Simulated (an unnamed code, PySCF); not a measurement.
Complex: HCl (SMILES Cl) (first 2 atoms) with HCl (SMILES Cl); geometry from B3LYP-D3(BJ)/def2-TZVP, rigid monomers moved along the line of their centres of mass till Cl1···H4 is 2.24 Å.
(charge 0, multiplicity 1):
| atom | x (Å) | y (Å) | z (Å) |
|---|---|---|---|
| Cl | -0.1630 | 0.3794 | -0.1016 |
| H | 0.9635 | -0.2287 | -0.1961 |
| Cl | 0.3451 | 0.1519 | 3.3537 |
| H | -0.0280 | 0.3372 | 2.1348 |

Counterpoise-corrected where a basis set is named; no monomer relaxation.

Cores are frozen in the correlated methods. CBS(a, b) extrapolates the correlation energy as X⁻³ and adds the Hartree–Fock energy of set b.

Codes used: the unnamed code with Gaussian orbitals; PySCF for the dispersion terms. Each number belongs to the level named beside it.

The comparison value is -5.5 kJ/mol (MP2/CBS(aug-cc-pV(T+d)Z, aug-cc-pV(Q+d)Z) + ΔCCSD(T)/aug-cc-pV(T+d)Z). It is a level with limits of its own, not the exact answer.

### Question
Order these levels by how close they come to the comparison value for the interaction energy, closest first: PBE/def2-TZVPPD, r2SCAN-D4/def2-TZVPPD, PBE-D4/def2-TZVPPD. Give each level's value less the comparison value.

### Answer
PBE/def2-TZVPPD (-1.0 kJ/mol), r2SCAN-D4/def2-TZVPPD (-1.9 kJ/mol), PBE-D4/def2-TZVPPD (-3.9 kJ/mol)
